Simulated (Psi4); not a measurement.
**C2H5NO (N-methylformamide) at B2PLYP/cc-pVDZ (density fitting for correlation)**

Aim: the vertical ionisation energy of C2H5NO (N-methylformamide) at B2PLYP/cc-pVDZ (density fitting for correlation), from 2 runs. 

Program for the calculation: Psi4 1.11.

2 further runs of the same task are left out: 2 set aside as unsound or not needed.

## 1. The structure to begin with

C2H5NO has 9 atoms, charge 0, and is taken as a singlet. SMILES: `CNC=O`. The shape is that of a PBE0-D4/def2-TZVP optimisation. This is one conformer, not always the lowest.

Bond lengths: C1–N2 1.441 Å, N2–C3 1.351 Å, C3–O4 1.209 Å, C1–H5 1.093 Å, C1–H6 1.093 Å, C1–H7 1.089 Å, N2–H8 1.005 Å, C3–H9 1.106 Å. Some angles: C1–N2–C3 122.9°, N2–C3–O4 125.5°, C1–N2–H8 119.4°, C3–N2–H8 117.6°, N2–C1–H5 111.3°, N2–C1–H6 111.3°, N2–C1–H7 107.5°, N2–C3–H9 112.0°, O4–C3–H9 122.5°, H5–C1–H6 108.9°.

## 2. A single-point energy at B2PLYP/cc-pVDZ (density fitting for correlation)

File c2h5no.xyz:

```xyz
9
C2H5NO
C     -0.320000     0.595900    -0.882400
N     -0.338700    -0.404500     0.154300
C      0.657300    -0.546900     1.055200
O      1.660900     0.125800     1.103700
H     -0.361800     0.139400    -1.874400
H     -1.155500     1.292800    -0.777800
H      0.613100     1.148900    -0.787900
H     -1.123200    -1.028900     0.223800
H      0.456500    -1.368700     1.768300
```

File job.py:

```python
import psi4

psi4.set_memory('1600 MB')
psi4.set_num_threads(1)
psi4.set_output_file('output.dat', False)

with open('c2h5no.xyz') as f:
    atoms = ''.join(f.readlines()[2:])
m = psi4.geometry('0 1\n' + atoms + 'symmetry c1')

options = {'basis': 'cc-pVDZ', 'reference': 'rks', 'puream': True, 'e_convergence': 1e-09, 'd_convergence': 1e-08, 'scf_type': 'pk', 'dft_radial_points': 99, 'dft_spherical_points': 590, 'num_frozen_docc': 4}
psi4.set_options(options)

energy_value, wavefunction = psi4.energy('b2plyp', return_wfn=True)
print(f'total energy {energy_value:.8f} hartree = {energy_value * 27.211386:.5f} eV')
```

Started as:

```console
$ python job.py
```

output.dat:

```text
[...]
  Running in c1 symmetry.
[...]
  Nuclear repulsion =  122.004319125453534
[...]
  Multiplicity = 1
[...]
  Nalpha       = 16
  Nbeta        = 16
[...]
    Number of basis functions: 81
[...]
   @RKS iter   1:  -208.62957279133488   -4.05976e-01   7.47219e-03 DIIS/ADIIS
[...]
   @RKS iter  12:  -208.79546660083253   -3.18323e-12   3.50018e-09 DIIS
[...]
    Orbital Energies [Eh]
    ---------------------
    Doubly Occupied:
       1A    -19.695032     2A    -14.873742     3A    -10.728025
       4A    -10.658957     5A     -1.178363     6A     -1.055315
       7A     -0.822119     8A     -0.680369     9A     -0.626126
      10A     -0.532579    11A     -0.524638    12A     -0.485916
      13A     -0.457054    14A     -0.443788    15A     -0.321321
      16A     -0.309216
[...]
  @RKS Final Energy:  -208.79546660083253
   => Energetics <=
    Nuclear Repulsion Energy =            122.0043191254535344
    One-Electron Energy =                -525.0825240197316361
    Two-Electron Energy =                 207.8145100604691038
    DFT Exchange-Correlation Energy =     -13.5317717670235389
    Empirical Dispersion Energy =           0.0000000000000000
    VV10 Nonlocal Energy =                  0.0000000000000000
    Total Energy =                       -208.7954666008325262
[...]
 Multipole Moments:
 ------------------------------------------------------------------------------------
     Multipole            Electronic (a.u.)      Nuclear  (a.u.)        Total (a.u.)
 ------------------------------------------------------------------------------------
 L = 1.  Multiply by 2.5417464519 to convert [e a0] to [Debye]
 Dipole X            :          2.0431328           -3.3928353           -1.3497026
 Dipole Y            :         -0.9178785            0.4024922           -0.5153862
 Dipole Z            :          2.5017588           -2.9752147           -0.4734559
 Magnitude           :                                                    1.5203554
[...]
```

Standard output:

```text
total energy -209.00229703 hartree = -5687.24218 eV
```

Wall time 12 s (1 thread of AMD EPYC 9R45 (Zen 5), shared host); peak memory 0.88 GiB.

## 3. The doublet cation

File calc.inp:

```
memory 1600 MB

molecule {
  1 2
  C     -0.320000     0.595900    -0.882400
  N     -0.338700    -0.404500     0.154300
  C      0.657300    -0.546900     1.055200
  O      1.660900     0.125800     1.103700
  H     -0.361800     0.139400    -1.874400
  H     -1.155500     1.292800    -0.777800
  H      0.613100     1.148900    -0.787900
  H     -1.123200    -1.028900     0.223800
  H      0.456500    -1.368700     1.768300
  units angstrom
  symmetry c1
}

set basis cc-pVDZ
set reference uks
set puream true
set e_convergence 1e-09
set d_convergence 1e-08
set scf_type pk
set dft_radial_points 99
set dft_spherical_points 590
set num_frozen_docc 4
set maxiter 200

energy_value = energy("b2plyp")
```

Started as:

```console
$ psi4 calc.inp calc.out -n 1
```

calc.out:

```text
[...]
  Running in c1 symmetry.
[...]
  Nuclear repulsion =  122.004319125453534
[...]
  Multiplicity = 2
[...]
  Nalpha       = 16
  Nbeta        = 15
[...]
    Number of basis functions: 81
[...]
   @UKS iter   1:  -208.33871651203856   -1.15120e-01   5.78837e-03 ADIIS/DIIS
[...]
   @UKS iter  19:  -208.45638262175419   -8.46399e-11   8.94427e-09 DIIS
[...]
   @S^2 Observed:                8.382136264E-01
[...]
    Orbital Energies [Eh]
    ---------------------
    Alpha Occupied:
       1A    -20.031968     2A    -15.241540     3A    -10.993431
       4A    -10.899368     5A     -1.501790     6A     -1.391511
       7A     -1.093224     8A     -0.982440     9A     -0.894989
      10A     -0.831166    11A     -0.825509    12A     -0.772925
      13A     -0.740477    14A     -0.701454    15A     -0.655098
      16A     -0.624233
    Alpha Virtual:
      17A     -0.177770    18A     -0.122646    19A     -0.060321
      20A     -0.043358    21A     -0.010326    22A     -0.000872
      23A      0.027340    24A      0.089142    25A      0.155675
[...]
  @UKS Final Energy:  -208.45638262175419
   => Energetics <=
    Nuclear Repulsion Energy =            122.0043191254535344
    One-Electron Energy =                -515.9417276340307126
    Two-Electron Energy =                 198.8397569228538373
    DFT Exchange-Correlation Energy =     -13.3587310360308571
    Empirical Dispersion Energy =           0.0000000000000000
    VV10 Nonlocal Energy =                  0.0000000000000000
    Total Energy =                       -208.4563826217541873
[...]
 Multipole Moments:
 ------------------------------------------------------------------------------------
     Multipole            Electronic (a.u.)      Nuclear  (a.u.)        Total (a.u.)
 ------------------------------------------------------------------------------------
 L = 1.  Multiply by 2.5417464519 to convert [e a0] to [Debye]
 Dipole X            :          1.7221365           -3.3928353           -1.6706988
 Dipole Y            :         -1.0304175            0.4024922           -0.6279253
 Dipole Z            :          2.3805464           -2.9752147           -0.5946683
 Magnitude           :                                                    1.8812642
[...]
```

Wall time 26 s (1 thread of AMD EPYC 9R45 (Zen 5), shared host); peak memory 0.87 GiB.

## 4. Summary of results

At B2PLYP/cc-pVDZ (density fitting for correlation), 4 core orbitals frozen:

| quantity | value |
| --- | --- |
| singlet C2H5NO: total energy | -209.00230 Eh |
| singlet C2H5NO: HOMO energy (SCF part's orbitals) | -8.41 eV |
| singlet C2H5NO: LUMO energy (SCF part's orbitals) | 2.69 eV |
| singlet C2H5NO: HOMO–LUMO gap (SCF part's orbitals) | 11.11 eV |
| doublet cation: total energy | -208.64750 Eh |
| doublet cation: HOMO energy (SCF part's orbitals) (highest over α and β) | -16.52 eV |
| doublet cation: LUMO energy (SCF part's orbitals) (lowest over α and β) | -10.06 eV |
| doublet cation: ⟨S²⟩ | 0.838 |
| vertical ionisation energy (to the doublet cation) | 9.655 eV |

**Reading.** The vertical ionisation energy comes to 9.65 eV (932 kJ/mol). −ε(HOMO) before ionisation, 8.41 eV, is 1.24 eV below this ionisation energy.
